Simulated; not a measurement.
Input file for the program: R-CCSD(T)/aug-cc-pV(T+d)Z on H2S (SMILES S). Files ending in .json are basis or fitting sets from the Basis Set Exchange.

Input:
```yaml
crystal:
  periodic: [false, false, false]
  atoms:
    - {symbol: S, position_ang: [0.30147235, -0.70276276, 2.77094753]}
    - {symbol: H, position_ang: [-1.00857734, -0.49894135, 2.98969856]}
    - {symbol: H, position_ang: [0.61025339, 0.57805279, 3.03505581]}
basis:
  gaussian:
    orbitals: aug-cc-pV_T+d_Z.json
magnetization: {spin_polarized: false}
correlation: {method: ccsd_t, electrons: outside_noble_gas}
scf: {lower_state_search: off}
```

Output:

```
WARN dft: RAYON_NUM_THREADS=1 ignored (pool sized by the plan → 1); use --threads N
Functional definition: HF
these checks for a lower state are left out or cut short: stability, starts, cluster_reference, orbital_swaps, neighbouring_geometries, increment
integrals: 0.11 GiB planned
568 factors; integrals over basis functions are off by at most 1.1e-3 eV
mean field: 0.14 GiB planned
mean field evaluation 1: about -10849.0296 eV, gradient 1.1e1 eV
mean field evaluation 2: about -10849.0312 eV, gradient 1.1e1 eV
mean field evaluation 4: about -10849.5950 eV, gradient 1.4e0 eV
mean field evaluation 8: about -10849.6098 eV, gradient 2.6e-5 eV
mean field -10849.60977003 eV, -398.7158049189 hartree, gradient 2.9e-6 eV, S^2 0.000000; 0 other end points of the search recorded, 0 dependent functions left out
5 core orbitals not correlated
reference -10849.60977003 eV, -398.7158049189 hartree; 4, 4 occupied and 92, 92 virtual orbitals, 568 factors
second order -5.30875296 eV of doubles, -0.00000000 eV of singles
coupled cluster: 0.23 GiB planned
cycle   1  -5.78134870 eV  change   -4.7e-1 eV  update   5.0e-2
cycle   2  -5.95207838 eV  change   -1.7e-1 eV  update   1.6e-2
cycle   3  -5.96296814 eV  change   -1.1e-2 eV  update   4.3e-3
cycle   4  -5.96196280 eV  change    1.0e-3 eV  update   1.3e-3
cycle   5  -5.96149538 eV  change    4.7e-4 eV  update   3.1e-4
cycle   6  -5.96143233 eV  change    6.3e-5 eV  update   1.0e-4
cycle   7  -5.96143783 eV  change   -5.5e-6 eV  update   2.8e-5
cycle   8  -5.96143532 eV  change    2.5e-6 eV  update   8.1e-6
perturbative correction -0.23700110 eV, -0.0087096299 hartree
Total energy: -10855.80820646 eV, -398.9435932562 hartree
Checks for a lower state left out: stability, starts, cluster_reference, orbital_swaps, neighbouring_geometries, increment
```

The calculation finished and met its thresholds.

Cost: roughly 3 core-seconds.
